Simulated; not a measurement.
# C2H4O3: a reaction over two bond lengths, part 2 of 2

Aim: map the energy of C2H4O3 over two coordinates, and find its wells, ridges and stiffness.

RKS PBE0-D4/def2-SVP. Earlier steps stand in the parts before.

### Step 5. Point (1.540 Å, 1.378 Å)

input.yaml

```yaml
crystal:
  periodic: [false, false, false]
  atoms:
    - { symbol: H, position_ang: [-0.855286, -1.609948, -1.584174] }
    - { symbol: O, position_ang: [0.187247, -1.191265, -0.786231] }
    - { symbol: C, position_ang: [-0.772228, -0.325502, -0.602749] }
    - { symbol: O, position_ang: [-0.552036, 0.661792, 0.224783] }
    - { symbol: C, position_ang: [0.716191, 0.716939, 0.863456] }
    - { symbol: O, position_ang: [-1.831091, -0.477906, -1.212847] }
    - { symbol: H, position_ang: [1.522545, 0.798698, 0.120528] }
    - { symbol: H, position_ang: [0.882171, -0.180796, 1.4762] }
    - { symbol: H, position_ang: [0.702387, 1.608086, 1.501035] }
basis:
  gaussian: { orbitals: def2-SVP }
hamiltonian:
  xc: pbe0
  dispersion: d4
output:
  forces: true
relax:
  f_tol: 0.02
  max_steps: 50
  escape_saddle: false
  constraints: [{ distance: [0, 5] }, { distance: [0, 1] }]
scf:
  lower_state_search: "off"
```

Started as:

```
$ dft run input.yaml --threads 1 --pin off --max-ram 2560MiB --backend cpu --events-out ev --progress --plain --runs-dir out
```

Log, shortened:

```text
Warning: RAYON_NUM_THREADS=1 ignored (pool sized by the plan → 1); use --threads N
[...]
Functional definition: PBE0
[...]
980 factors; integrals over basis functions are off by at most 3.7e-4 eV
[...]
mean field -8263.69706814 eV, -303.6852659191 hartree, gradient 3.9e-6 eV, S^2 0.000000; 0 other end points of the search recorded, 0 dependent functions left out
[...]
reference -8263.69708927 eV, -303.6852666954 hartree; 20, 20 occupied and 70, 70 virtual orbitals, 980 factors
relax step   1: F+E_penalty+E_count = -8263.81393741 eV  Δ(F+E_penalty+E_count) = +0.000e0 eV  max|allowed force component| = 1.651e0 eV/Å  Δτ_max = 0.0000 Å  (16 SCF iters, accepted)
[...]
relax step   5: F+E_penalty+E_count = -8263.84444043 eV  Δ(F+E_penalty+E_count) = +4.029e-8 eV  max|allowed force component| = 3.629e-2 eV/Å  Δτ_max = 0.0014 Å  (14 SCF iters, rejected (line search))
[...]
Atom 0 at    -0.883371    -1.622709    -1.606030 Å, force     1.564284     1.557912     1.886850 eV/Å
Atom 1 at     0.168618    -1.218716    -0.812940 Å, force    -2.149718    -0.824116    -1.629573 eV/Å
Atom 2 at    -0.746538    -0.336724    -0.599540 Å, force    -0.003275    -0.018583     0.004791 eV/Å
Atom 3 at    -0.542994     0.659673     0.226027 Å, force    -0.004628    -0.005946    -0.010129 eV/Å
Atom 4 at     0.719951     0.726773     0.872093 Å, force    -0.003519    -0.002767    -0.003738 eV/Å
Atom 5 at    -1.826628    -0.472623    -1.207070 Å, force     0.588666    -0.710107    -0.253912 eV/Å
Atom 6 at     1.530117     0.812864     0.133752 Å, force     0.004085     0.002191     0.003981 eV/Å
Atom 7 at     0.889732    -0.168543     1.487408 Å, force     0.003865     0.002441     0.002459 eV/Å
Atom 8 at     0.691011     1.620104     1.506302 Å, force     0.000239    -0.001026    -0.000728 eV/Å
Dipole moment:     0.436903     0.035602     0.231497 e Å
Checks for a lower state left out: stability, starts, cluster_reference, orbital_swaps, neighbouring_geometries, increment
```

Run time: 14 s. Hardware: 1 thread of Arm Neoverse V2, shared host; peak memory 0.15 GiB.

Step by step:

```tsv
step	energy from step 1 (eV)	largest force component (eV/Å)
1	0.0000	1.6509
2	-0.0221	0.9252
3	-0.0302	0.1063
4	-0.0305	0.0349
5	-0.0305	0.0363
6	-0.0305	0.0186
```

Close pairs (by a distance rule), those that changed most:

```tsv
bond	before (Å)	after (Å)	change (Å)
O2–C3	1.305	1.289	-0.017
C3–O6	1.232	1.247	+0.015
C3–O4	1.307	1.310	+0.003
O4–C5	1.421	1.420	-0.001
C5–H9	1.096	1.096	+0.000
C5–H8	1.100	1.100	+0.000
C5–H7	1.099	1.100	+0.000
```

Energy on the map's scale: 0.30 eV.

### Step 6. Energy over the grid

81 points were computed. Energies in eV, from a guessed transition structure relaxed with its forming and breaking bonds held:

```
distance H1–O2 (bond that breaks) (Å) ↓, distance H1–O6 (bond that forms) (Å) →  0.873  0.962  1.085  1.225  1.378  1.540  1.711  1.889  2.073
                                                                          2.073  −1.20  −1.49  −1.23  −0.53   0.36   1.26   2.07   2.73   3.22
                                                                          1.889  −0.96  −1.29  −1.08  −0.44   0.37   1.18   1.88   2.41   2.77
                                                                          1.711  −0.57  −0.96  −0.85  −0.33   0.35   1.01   1.54   1.92   2.15
                                                                          1.540   0.02  −0.49  −0.54  −0.21   0.26   0.71   1.05   1.26   1.36
                                                                          1.378   0.84   0.15  −0.14  −0.08   0.11   0.30   0.42   0.47   0.48
                                                                          1.225   2.02   1.05   0.39   0.09  −0.05  −0.14  −0.23  −0.33  −0.40
                                                                          1.085   3.64   2.28   1.16   0.42  −0.09  −0.46  −0.74  −0.96  −1.10
                                                                          0.962   5.81   3.98   2.31   1.09   0.22  −0.40  −0.85  −1.16  −1.36
                                                                          0.873   8.14   5.84   3.67   2.07   0.92   0.11  −0.46  −0.84  −1.06
```

The dipole moment (D) at each point:

| distance H1–O2 (bond that breaks) (Å) ↓, distance H1–O6 (bond that forms) (Å) → | 0.873 | 0.962 | 1.085 | 1.225 | 1.378 | 1.540 | 1.711 | 1.889 | 2.073 |
| --- | --- | --- | --- | --- | --- | --- | --- | --- | --- |
| 2.073 | 1.01 | 0.88 | 0.72 | 0.61 | 0.60 | 0.71 | 0.93 | 1.26 | 1.68 |
| 1.889 | 1.45 | 1.30 | 1.14 | 1.03 | 1.00 | 1.10 | 1.33 | 1.67 | 2.08 |
| 1.711 | 1.91 | 1.77 | 1.60 | 1.48 | 1.45 | 1.54 | 1.75 | 2.05 | 2.41 |
| 1.540 | 2.41 | 2.25 | 2.09 | 1.96 | 1.92 | 1.98 | 2.14 | 2.38 | 2.66 |
| 1.378 | 2.91 | 2.75 | 2.58 | 2.44 | 2.37 | 2.38 | 2.47 | 2.64 | 2.85 |
| 1.225 | 3.40 | 3.24 | 3.05 | 2.89 | 2.78 | 2.73 | 2.75 | 2.84 | 2.99 |
| 1.085 | 3.86 | 3.69 | 3.49 | 3.29 | 3.12 | 3.01 | 2.97 | 3.00 | 3.11 |
| 0.962 | 4.25 | 4.08 | 3.85 | 3.61 | 3.40 | 3.23 | 3.14 | 3.13 | 3.20 |
| 0.873 | 4.52 | 4.34 | 4.09 | 3.83 | 3.59 | 3.39 | 3.26 | 3.21 | 3.26 |

Energy (eV) at eleven even steps along the easiest path on the interpolated surface, from (0.962 Å, 2.073 Å): −1.49, −1.33, −1.09, −0.76, −0.33, 0.00, −0.22, −0.63, −0.95, −1.19, −1.36.

### Step 7. Outcome

This closing draws on all 2 parts.

| quantity | value |
| --- | --- |
| lowest point | (0.962 Å, 2.073 Å), −1.49 eV |
| highest computed point | (0.873 Å, 0.873 Å), 9.63 eV above the lowest |
| dipole moment (D) | 0.60 at (1.378 Å, 2.073 Å) to 4.52 at (0.873 Å, 0.873 Å); 0.88 at the lowest point |
| time for the whole task | 19 min on 1 thread, shared host |

What this shows: The lowest computed point is at (0.962 Å, 2.073 Å), −1.49 eV from a guessed transition structure relaxed with its forming and breaking bonds held. It lies at the edge of the scanned range, so the true minimum may lie outside. The highest computed point, (0.873 Å, 0.873 Å), lies 9.63 eV above the lowest. Two valleys reach the map's edge, at (0.962 Å, 2.073 Å) and at (2.073 Å, 0.962 Å). On the interpolated surface the pass between them lies about 1.5 eV above the first of these points and 1.4 eV above the second. The reference is spin-restricted, so regions with a bond pulled apart lie too high.
